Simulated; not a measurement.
Geometry optimisation, RKS BHLYP/def2-SVP.

Input:

```yaml
crystal:
  periodic: [false, false, false]
  atoms:
    - { symbol: C, position_ang: [-0.4581, 1.0133, -0.1504] }
    - { symbol: S, position_ang: [0.4759, 0.1964, 1.0824] }
    - { symbol: C, position_ang: [0.6333, -1.3492, 0.2664] }
    - { symbol: O, position_ang: [1.12744, -2.31247, 0.72322] }
    - { symbol: H, position_ang: [0.0418, 1.1187, -1.1246] }
    - { symbol: H, position_ang: [-0.7213, 2.0881, 0.1845] }
    - { symbol: H, position_ang: [-1.4293, 0.5434, -0.3217] }
    - { symbol: H, position_ang: [0.0573, -1.39547, -0.71015] }
basis:
  gaussian: { orbitals: def2-SVP }
hamiltonian:
  xc: { name: BHLYP }
relax:
  f_tol: 0.015
  max_steps: 40
```

Command:

```bash
$ dft run input.yaml --threads 1 --pin off --max-ram 2048MiB --backend cpu --events-out ev --progress --plain --runs-dir out
```

Question: Where does it end, and by what steps?

Answer: It converged. The force dipped under the threshold on the way, but the program's further checks kept it going. After 11 steps the energy has fallen by 0.185 eV; C1 moved furthest, 0.08 Å.

```tsv
step	energy less start (eV)	largest force component (eV/Å)	accepted
0	0.0000	2.703	yes
1	0.2142	3.613	no
2	-0.1759	0.367	yes
3	-0.1786	0.219	yes
4	-0.1843	0.133	yes
5	-0.1851	0.023	yes
6	-0.1853	0.007	yes
7	-0.1854	0.022	yes
8	-0.1835	0.180	no
9	-0.1854	0.018	yes
10	-0.1854	0.018	yes
11	-0.1854	0.014	yes
```

```xyz
8
Properties=species:S:1:pos:R:3
C -0.508 1.065 -0.180
S 0.461 0.179 1.064
C 0.607 -1.396 0.277
O 1.183 -2.318 0.749
H 0.029 1.141 -1.127
H -0.664 2.071 0.211
H -1.482 0.599 -0.334
H 0.102 -1.438 -0.710
```

The run took 38 s on 1 thread of Intel(R) Xeon(R) Platinum 8259CL CPU @ 2.50GHz (Skylake/Cascade Lake), with other jobs on the host, peak memory 0.17 GiB.
